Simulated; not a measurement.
Input for the program: R-r2SCAN/def2-TZVPPD on SiH4 (SMILES [SiH4]) with ghost functions. Files ending in .json are basis or fitting sets from the Basis Set Exchange.

Input:
```yaml
crystal:
  periodic: [false, false, false]
  atoms:
    - {symbol: Si, position_ang: [-0.16226998, -0.03845247, -0.10104313]}
    - {symbol: H, position_ang: [0.14622033, 0.30485889, -1.50794244]}
    - {symbol: H, position_ang: [-0.48199000, -1.47965413, -0.00114178]}
    - {symbol: H, position_ang: [-1.31833862, 0.76031858, 0.36213345]}
    - {symbol: H, position_ang: [1.01365750, 0.26415527, 0.74582010]}
basis:
  gaussian:
    orbitals: def2-TZVPPD.json
    ghost_atoms:
      - {symbol: Si, position_ang: [0.16230435, 0.04041109, 3.90100407]}
      - {symbol: H, position_ang: [1.56629797, -0.40116955, 3.74879635]}
      - {symbol: H, position_ang: [-0.71063668, -0.79061875, 3.04118753]}
      - {symbol: H, position_ang: [0.04049443, 1.45872475, 3.49779675]}
      - {symbol: H, position_ang: [-0.25490484, -0.11130408, 5.31357491]}
hamiltonian:
  xc: {name: r2SCAN}
scf: {lower_state_search: off}
```

It printed:

```
Functional definition: r2SCAN
[...]
these checks for a lower state are left out or cut short: stability, starts, cluster_reference, orbital_swaps, neighbouring_geometries, increment
integrals: 0.14 GiB planned
1051 factors; their error is unknown
mean field: 0.97 GiB planned
mean field evaluation 1: about -7941.2613 eV, gradient 1.2e1 eV
mean field evaluation 2: about -7941.6611 eV, gradient 6.2e0 eV
mean field evaluation 4: about -7941.7777 eV, gradient 8.5e-2 eV
mean field evaluation 8: about -7941.7606 eV, gradient 4.0e-3 eV
mean field -7941.76055882 eV, -291.8543174179 hartree, gradient 1.4e-6 eV, S^2 0.000000; 0 other end points of the search recorded, 0 dependent functions left out
reference -7941.76057060 eV, -291.8543178510 hartree; 9, 9 occupied and 223, 223 virtual orbitals, 1051 factors
Total energy: -7941.76057060 eV, -291.8543178510 hartree
Checks for a lower state left out: stability, starts, cluster_reference, orbital_swaps, neighbouring_geometries, increment
```

The run converged.

Cost: very roughly 2.2 core-seconds.
